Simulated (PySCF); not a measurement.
Compound: C5H2O.
Bonds: C1–C2 (triple), C2–C3, C3–C4 (double), C4–C5, C5–O6 (double), C3–C5. Hydrogens: H7 on C1; H8 on C4.

Level of theory: PySCF, PBE0-D3(BJ)/def2-SVP geometry optimisation, gas phase.

(1) What internal coordinates does the optimisation give?

## Answers

(1) 
| bond | length (Å) |
| --- | --- |
| C1≡C2 | 1.215 |
| C2–C3 | 1.396 |
| C3–C4 | 1.355 |
| C4–C5 | 1.418 |
| C5=O6 | 1.196 |
| C3–C5 | 1.455 |
| C1–H7 | 1.075 |
| C4–H8 | 1.092 |

A selection of angles:
| angle | degrees |
| --- | --- |
| C2–C1–H7 | 179.4 |
| C1–C2–C3 | 177.3 |
| C2–C3–C4 | 146.6 |
| C2–C3–C5 | 152.8 |
| C4–C3–C5 | 60.5 |
| C3–C4–C5 | 63.2 |
| C3–C4–H8 | 143.5 |
| C5–C4–H8 | 153.3 |
| C4–C5–O6 | 153.3 |
| C3–C5–C4 | 56.2 |
| C3–C5–O6 | 150.5 |

The 6 heavy atoms lie in one plane (0.000 Å rms). The 3-membered ring C3–C4–C5 has internal angles of 56.2° to 63.2°. The C–C distances run from 1.215 Å (C1≡C2, drawn triple) to 1.455 Å (C3–C5, drawn aromatic), a spread of 0.240 Å.

Point group: Cs (every atom within 0.08 Å of its image). Stationary, but not proved a minimum.

Time and hardware: the PBE0-D3(BJ)/def2-SVP geometry optimisation behind this (8 atoms in its input) took 23 s of wall time on one thread of Intel Xeon Platinum 8488C, with a peak memory of 0.38 GiB. The host was shared with other jobs, which can slow a run.
